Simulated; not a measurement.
**3C-SiC: smallest direct gap on the k points sampled by level of theory**

No measured gap is given here.

```csv
level (code),value (eV),cell (Å³/atom)
LDA,4.51,10.35
PBE,4.55,10.35
PBE-D3(BJ),4.55,10.28
PBEsol-D3(BJ),4.47,10.16
r²SCAN-D4,5.06,10.27
LC-ωPBE,11.07,10.10
PBE0,6.45,10.35
Hartree–Fock,12.94,10.35
G0W0@HSE06,6.26,10.35
```

At these levels the smallest gap is indirect and lower: LDA 1.32, PBE 1.36, PBE-D3(BJ) 1.35, PBEsol-D3(BJ) 1.23, r²SCAN-D4 1.71, LC-ωPBE 7.08, PBE0 2.94, Hartree–Fock 8.66, G0W0@HSE06 2.80 eV. Computed values are for a static lattice.  G0W0@HSE06: GW on a hybrid start was not checked against another program. Values are at the measured cell; PBE-D3(BJ) at the level's own equilibrium cell; PBEsol-D3(BJ) at the level's own equilibrium cell; r²SCAN-D4 at the level's own relaxed cell; LC-ωPBE at the level's own relaxed cell. Cutoffs and k meshes differ between the levels. The program's density-functional and Hartree–Fock values are scalar-relativistic unless marked +SOC, with PAW data made under PBE.

The program is an electronic-structure code.
